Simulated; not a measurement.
# SiH3Cl (SMILES [SiH3]Cl) at 3 levels

Aim: a comparison of 3 runs (B3LYP/6-31G*, MP2/aug-cc-pVDZ, CCSD(T)/aug-cc-pVDZ) of SiH3Cl. 

The calculation is run with an electronic-structure code.

60 further runs of the same task are left out: 2 that didn't finish, 58 set aside as unsound or not needed.

### Step 1. The molecule

SiH3Cl: 5 atoms, total charge 0, spin state singlet. As SMILES, `[SiH3]Cl`. The Si1–H5 distance was set to 3.258 Å, away from the relaxed value. At this shape a bond of the SMILES string is far longer than usual.

Bond lengths: Si1–Cl2 2.054 Å, Si1–H3 1.481 Å, Si1–H4 1.481 Å. Angles: Cl2–Si1–H3 108.5°, Cl2–Si1–H4 108.5°, H3–Si1–H4 110.4°.

### Step 2. The energy at B3LYP/6-31G(d) (spherical functions) (run 1)

molecule.yaml

```yaml
basis:
  gaussian:
    orbitals: 6-31G_st_-spherical.json
crystal:
  periodic: [false, false, false]
  atoms:
    - {symbol: Si, position_ang: [-0.017442, -1.753530, 0.057658]}
    - {symbol: Cl, position_ang: [1.932858, -2.285630, 0.418458]}
    - {symbol: H, position_ang: [-0.856342, -2.260430, 1.167658]}
    - {symbol: H, position_ang: [-0.440142, -2.357830, -1.226342]}
    - {symbol: H, position_ang: [-0.190800, 1.495400, -0.104700]}
hamiltonian:
  xc: {name: B3LYP}
accuracy: high
output:
  orbitals: {seedname: orbitals}
```

The basis set 6-31G* is read from a file made from the Basis Set Exchange's data (not shown).

Run with:

```bash
$ dft run molecule.yaml --threads 1 --pin off --max-ram 3480MiB --events-out events.jsonl --progress --plain --runs-dir runs
```

What it wrote:

```text
Warning: RAYON_NUM_THREADS=1 ignored (pool sized by the plan → 1); use --threads N
Functional definition: B3LYP
  name "B3LYP"
  parameter a0 = 0.2
  parameter ax = 0.72
  parameter ac = 0.81
  exchange = (1 - a0 - ax)*slater_x + ax*b88_x + a0*exact_x
  correlation = (1 - ac)*vwn_rpa_c + ac*lyp_c
841 factors; integrals over basis functions are off by at most 3.3e-9 eV
mean field evaluation 1: about -20444.6143 eV, gradient 1.3e1 eV
mean field evaluation 2: about -20439.0015 eV, gradient 2.5e1 eV
mean field evaluation 4: about -20445.5097 eV, gradient 2.4e0 eV
mean field evaluation 8: about -20445.5290 eV, gradient 7.6e-1 eV
mean field evaluation 16: about -20445.6121 eV, gradient 1.1e-4 eV
mean field -20445.61207063 eV, -751.3623850622 hartree, gradient 2.3e-8 eV, S^2 0.000000; 0 other end points of the search recorded, 0 dependent functions left out
reference -20445.61210686 eV, -751.3623863934 hartree; 17, 17 occupied and 25, 25 virtual orbitals, 841 factors
Total energy: -20445.61210686 eV, -751.3623863934 hartree
```

Run time: 2.1 s. Hardware: 1 thread of Intel Xeon Platinum 8375C at 2.90GHz (Ice Lake), shared host; peak memory 0.14 GiB.

### Step 3. The energy at MP2/aug-cc-pVDZ (run 2)

run.yaml

```yaml
crystal:
  periodic: [false, false, false]
  atoms:
    - {symbol: Si, position_ang: [-0.017442, -1.753530, 0.057658]}
    - {symbol: Cl, position_ang: [1.932858, -2.285630, 0.418458]}
    - {symbol: H, position_ang: [-0.856342, -2.260430, 1.167658]}
    - {symbol: H, position_ang: [-0.440142, -2.357830, -1.226342]}
    - {symbol: H, position_ang: [-0.190800, 1.495400, -0.104700]}
basis:
  gaussian: {orbitals: aug-cc-pVDZ}
correlation: {method: mp2, frozen_orbitals: {Cl: 5, H: 0, Si: 5}}
accuracy: high
```

Run with:

```bash
$ dft run run.yaml --threads 1 --pin off --max-ram 3480MiB --events-out events.jsonl --progress --plain --runs-dir runs
```

What it wrote, shortened:

```text
Warning: RAYON_NUM_THREADS=1 ignored (pool sized by the plan → 1); use --threads N
Functional definition: HF
  name "HF"
[...]
1647 factors; integrals over basis functions are off by at most 3.9e-9 eV
[...]
mean field -20409.35150728 eV, -750.0298339372 hartree, gradient 2.5e-8 eV, S^2 0.000000; 2 other end points of the search recorded, 0 dependent functions left out; unrestricted orbitals would lower it
[...]
unrestricted determinant -20411.48721236 eV, -750.1083196512 hartree, S^2 0.9508
10 core orbitals not correlated: weight in the atoms' cores, before any rotation towards them, 1.000 or more for the frozen orbitals, at most 0.000 for the correlated occupied ones
reference -20409.35150728 eV, -750.0298339372 hartree; 7, 7 occupied and 64, 64 virtual orbitals, 1647 factors
second order -7.66660441 eV of doubles, -0.00000000 eV of singles
Total energy: -20417.01811168 eV, -750.3115764525 hartree
```

Wall time 2.7 s (1 thread of Intel Xeon Platinum 8375C at 2.90GHz (Ice Lake), shared host); peak memory 0.22 GiB.

### Step 4. The energy at CCSD(T)/aug-cc-pVDZ (run 3)

run.yaml, as its differences from that of step 3:

```diff
@@ -1 +1,4 @@
+basis:
+  gaussian:
+    orbitals: aug-cc-pVDZ
 crystal:
@@ -8,5 +11,7 @@
     - {symbol: H, position_ang: [-0.190800, 1.495400, -0.104700]}
-basis:
-  gaussian: {orbitals: aug-cc-pVDZ}
-correlation: {method: mp2, frozen_orbitals: {Cl: 5, H: 0, Si: 5}}
+correlation:
+  method: ccsd_t
+  frozen_orbitals: {Cl: 5, H: 0, Si: 5}
 accuracy: high
+scf:
+  omitted_lower_state_checks: [cluster_reference, increment]
```

Run with:

```bash
$ dft run run.yaml --threads 1 --pin off --max-ram 3480MiB --events-out events.jsonl --progress --plain --runs-dir runs
```

What it wrote:

```text
Warning: RAYON_NUM_THREADS=1 ignored (pool sized by the plan → 1); use --threads N
[... 12 lines left out ...]
10 core orbitals not correlated: weight in the atoms' cores, before any rotation towards them, 1.000 or more for the frozen orbitals, at most 0.000 for the correlated occupied ones
[... 30 lines left out ...]
WARN: these amplitudes may be one of several solutions (largest doubles amplitude 0.48, level shift 1.40 eV)
Total energy: -20419.15540021 eV, -750.3901203571 hartree
Checks for a lower state left out: cluster_reference, increment
```

Wall time 5.4 s (1 thread of Intel Xeon Platinum 8375C at 2.90GHz (Ice Lake), shared host); peak memory 0.41 GiB.

### Step 5. All runs side by side

```
run                               level  frozen core orbitals  energy (Eh)  wall time
  1  B3LYP/6-31G* (spherical functions)                     –  -751.362386      2.1 s
  2                     MP2/aug-cc-pVDZ                    10  -750.311576      2.7 s
  3                 CCSD(T)/aug-cc-pVDZ                    10  -750.390120      5.4 s
```

### Step 6. Summary of results

| quantity | value |
| --- | --- |
| run 3: total energy | -750.39012 Eh |
| run 3: correlation energy (10 core orbitals frozen) | -360.3 mEh |
| run 3: (T) correction | -17.59 mEh |
| run 3: T1 diagnostic | 0.046 |

In run 3 the T1 diagnostic is large, so a single reference may not serve. In runs 2, 3 the log says that unrestricted orbitals would lower the reference, so the values rest on an unstable closed-shell determinant (other closed-shell runs at this shape may share the fault). In runs 1, 2, 3 a closed-shell determinant meets a far-stretched bond, which it describes badly. All runs together took 10 s, the longest 5.4 s.
